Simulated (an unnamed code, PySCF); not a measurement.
Noncovalent pair: CH2O (SMILES C=O) (first 4 atoms) with CH2O (SMILES C=O); geometry from B3LYP-D3(BJ)/def2-TZVP.
(charge 0, multiplicity 1):
```xyz
8

C      0.43441    -0.15438    -0.13976
O     -0.14454     0.89753    -0.22197
H     -0.10029    -1.12087    -0.13962
H      1.53565    -0.21591    -0.08095
C     -0.07447     0.58478     2.86175
O      0.49219    -0.42184     2.52743
H     -0.23850     0.82416     3.92808
H     -0.45260     1.30862     2.11825
```

Monomers are frozen at their geometry in the pair; levels with a basis set take the counterpoise correction.

Frozen-core correlation. CBS: X⁻³ extrapolation of the correlation energy, Hartree–Fock from the larger set.

The values were computed with the unnamed code with Gaussian orbitals; PySCF for the dispersion terms.

PBE/def2-TZVPPD gives -3.86 kcal/mol for the interaction energy.

Question: How do the other levels lie against it? Give each less PBE: PBE-D3(BJ)/def2-TZVPPD, r2SCAN/def2-TZVPPD, PBE0/def2-TZVPPD, wB97M-V/def2-TZVPPD, B2PLYP/def2-TZVPPD, MP2/CBS(aug-cc-pVTZ, aug-cc-pVQZ), MP2/CBS(aug-cc-pVTZ, aug-cc-pVQZ) + ΔCCSD(T)/aug-cc-pVTZ.

Answer: PBE-D3(BJ)/def2-TZVPPD -1.11; r2SCAN/def2-TZVPPD -1.09; PBE0/def2-TZVPPD 0.17; wB97M-V/def2-TZVPPD -0.72; B2PLYP/def2-TZVPPD 0.40; MP2/CBS(aug-cc-pVTZ, aug-cc-pVQZ) -0.61; MP2/CBS(aug-cc-pVTZ, aug-cc-pVQZ) + ΔCCSD(T)/aug-cc-pVTZ -0.59 kcal/mol. 2 of 7 lie above PBE; the widest gap is to PBE-D3(BJ)/def2-TZVPPD.
